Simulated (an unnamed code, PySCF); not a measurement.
Species: NH, net charge 0, singlet state (an excited state, run as a restricted closed shell; the ground state of NH is the triplet). SMILES: [NH]
Geometry from a B3LYP-D3(BJ)/def2-TZVP (unnamed code) optimisation:
```
N
H 1 1.0398
```

Property: vertical ionisation energy (to the doublet state of charge +1; each state is the SCF solution reached for its spin; the UHF <S^2> is 1.24 for the doublet (pure: 0.75); for the doublet T1 is 0.109; for the singlet the Hartree-Fock reference is unstable and T1 is 0.007), in eV. Correlated levels leave the core frozen; radicals and triplets are spin-unrestricted; no spin-orbit term is included. Non-relativistic. CBS marks a two-point X^-3 extrapolation of the correlation energy; Hartree-Fock from the larger set. [CCSD(T)-MP2]/basis is that difference in the basis named.

```tsv
level	program	vertical ionisation energy (eV)	minus last row
HF/def2-SVPD	unnamed code	9.76	-1.89
HF/def2-TZVPPD	unnamed code	9.72	-1.93
HF/aug-cc-pVQZ	unnamed code	9.73	-1.92
PBE/def2-TZVPD	unnamed code	11.35	-0.30
r2SCAN/def2-TZVPD	unnamed code	11.08	-0.57
wB97X-V/def2-TZVPD	unnamed code	11.41	-0.24
MP2/def2-SVPD	unnamed code	11.13	-0.52
MP2/aug-cc-pVTZ	unnamed code	11.40	-0.25
MP2/aug-cc-pVQZ	unnamed code	11.48	-0.17
MP2/CBS(aug-cc-pVTZ,aug-cc-pVQZ)	unnamed code	11.55	-0.10
RI-MP2/aug-cc-pVTZ	unnamed code	11.40	-0.25
RI-MP2/CBS(def2-TZVPPD,def2-QZVPPD)	unnamed code	11.53	-0.12
SCS-MP2/aug-cc-pVTZ	unnamed code	11.46	-0.19
SCS-MP2/def2-TZVPPD	unnamed code	11.40	-0.25
SCS-MP2/def2-QZVPPD	unnamed code	11.53	-0.12
CCSD/CBS(def2-TZVPPD,def2-QZVPPD)	unnamed code	11.48	-0.17
CCSD(T)/aug-cc-pVTZ	unnamed code	11.56	-0.09
CCSD(T)/aug-cc-pVQZ	unnamed code	11.61	-0.04
CCSD(T)/def2-QZVPPD	unnamed code	11.59	-0.06
RI-MP2/CBS(def2-TZVPPD,def2-QZVPPD)+[CCSD(T)-MP2]/def2-SVPD	unnamed code	11.75	0.10
CCSD(T)/CBS(aug-cc-pVTZ,aug-cc-pVQZ)	unnamed code	11.65	0.00
```

For comparison, minus the highest occupied orbital energy (PySCF): 7.93 eV at PW6B95/def2-TZVPD, 6.23 eV at BP86/def2-TZVPD, 9.43 eV at M06-2X/def2-TZVPD.
